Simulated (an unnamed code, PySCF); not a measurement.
Wanted: the gas-phase enthalpy of formation of C/C=C/Cl at 298 K. Reaction (SMILES): C/C=C/Cl + 2 C (CH4) → C=C (C2H4) [ethene] + CC (C2H6) + CCl (CH3Cl) [chloromethane]; bond separation energy.

Structures are relaxed separately at B3LYP-D3(BJ)/def2-TZVP in the unnamed code. Valence correlation only, unless marked. Open shells are spin-unrestricted. No spin-orbit coupling. No relativistic terms. Basis-set limits of correlation are two-point, X^-3; Hartree-Fock from the larger set. The bracket is a focal-point correction in the basis named. Thermal terms are rigid-rotor harmonic-oscillator values from B3LYP-D3(BJ) frequencies (PySCF) at 298.15 K and 1 atm. 1 Eh = 627.5095 kcal/mol. PBE is always shown; the other two functionals were drawn at random. The atomisation route leaves out scalar relativity and anharmonic zero-point terms, the atoms' spin-orbit terms, and in the frozen-core level the core correlation. Atomic data: G2/97 table in ASE.

Tabulated enthalpies of formation of the partners: C (CH4) -17.8 kcal/mol, ATcT 1.112; C=C (C2H4) 12.6 kcal/mol, ATcT 1.112; CC (C2H6) -20.0 kcal/mol, ATcT 1.112; CCl (CH3Cl) -19.7 kcal/mol, ATcT 1.112.

| level | computed ΔH of the reaction (kcal/mol) | ΔHf by atomisation and measured atoms (kcal/mol) |
|---|---|---|
| PBE/def2-TZVPD (unnamed code) | 12.1 | -20.8 |
| r2SCAN-D4/def2-TZVPD (unnamed code + dftd4) | 12.7 | -5.2 |
| B3LYP-D3(BJ)/def2-TZVPD (unnamed code + dftd3) | 11.0 | -2.7 |
| RI-MP2/CBS(cc-pV(T+d)Z,cc-pV(Q+d)Z)+[CCSD(T)-MP2]/cc-pV(T+d)Z (unnamed code) | 10.4 | -1.6 |

Problem. Derive ΔHf from the reaction at each level, and compare how far the levels part by the two routes.

Solution. 
The partners sum to 8.5 kcal/mol (products minus other reactants), so ΔHf = (8.5 - ΔH):
- PBE/def2-TZVPD: -3.6
- r2SCAN-D4/def2-TZVPD: -4.2
- B3LYP-D3(BJ)/def2-TZVPD: -2.5
- RI-MP2/CBS(cc-pV(T+d)Z,cc-pV(Q+d)Z)+[CCSD(T)-MP2]/cc-pV(T+d)Z: -1.9
All levels span 2.3 kcal/mol by the reaction and 19.2 by atomisation; without PBE they span 2.3 and 3.6. The target has no sound value in the tables used.
